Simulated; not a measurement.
Debugging a ladder of basis sets of BFH, SMILES [BH]F (the Python package of the program (0.2.0)).

The script, `bfh_basis.py`:
```python
"""How the energy of BFH converges with the basis."""

import dft as az
from ase import Atoms

XC = "PBE0"
NET_CHARGE = 1


def main() -> None:
    atoms = Atoms(["B", "F", "H"], positions=[
        [-0.3354, 0.088, -0.1824],
        [0.6544, 0.888, 0.4574],
        [-0.33, -1.0408, -0.2882],
    ])
    geometry = az.Crystal.molecule_from_ase(atoms)

    job = (
        geometry.calculation()
        .functional(XC)
        .spin("collinear", total=1)
        .charge(NET_CHARGE)
    )

    energies = {}
    for basis in ["aug-cc-pVDZ", "aug-cc-pVTZ"]:
        summary = job.basis(gaussian=basis).run().report
        size = summary["n_frozen"] + summary["n_occupied"][0] + summary["n_virtual"][0]
        energies[basis] = (summary["reference_energy_ev"] / 27.211386246, summary["free_energy_ev"] / 27.211386246)
        print(f"{basis:14s} {size:4d} orbitals  reference {energies[basis][0]:14.6f} Ha  total {energies[basis][1]:14.6f} Ha")

    last = energies["aug-cc-pVTZ"][1]
    for basis, (_, total) in energies.items():
        print(f"{basis:14s} lies {27.211386 * (total - last):9.4f} eV above aug-cc-pVTZ")


if __name__ == "__main__":
    main()
```

```console
$ python bfh_basis.py
Traceback (most recent call last):
  File "bfh_basis.py", line 38, in <module>
    main()
    ~~~~^^
  File "bfh_basis.py", line 27, in main
    summary = job.basis(gaussian=basis).run().report
              ~~~~~~~~~~~~~~~~~~~~~~~~~~~~~^^
  ...
dft.GaussianBasisError: a molecule whose nuclei and cores have a total charge of 15 cannot have a net charge of 1 together with 1 unpaired electrons
```
(Library frames cut from the traceback.)

Why does it end like this?

The fault: the net charge is wrong for this system. The correction:

```diff
--- before
+++ after
@@ -6,3 +6,2 @@
 XC = "PBE0"
-NET_CHARGE = 1
 
@@ -21,3 +20,2 @@
         .spin("collinear", total=1)
-        .charge(NET_CHARGE)
     )
```

The mended script runs so:

Output of `python bfh_basis.py`:
```text
aug-cc-pVDZ      55 orbitals  reference    -125.117381 Ha  total    -125.117381 Ha
aug-cc-pVTZ     115 orbitals  reference    -125.153427 Ha  total    -125.153427 Ha
aug-cc-pVDZ    lies    0.9809 eV above aug-cc-pVTZ
aug-cc-pVTZ    lies    0.0000 eV above aug-cc-pVTZ
```

Notes:
- The drop along the ladder measures the basis error, and is no property of the molecule.
- The geometry is a force-field or estimated start, not a minimum of this method, and the last set is no limit. Much of the fall in a total is atomic energy, which cancels in bond and reaction energies.
- The species is open-shell (spin multiplicity 2).
- Timing: 2.4 s on 1 thread of Intel(R) Xeon(R) Processor @ 2.30GHz (shared host), peak memory 0.26 GiB.
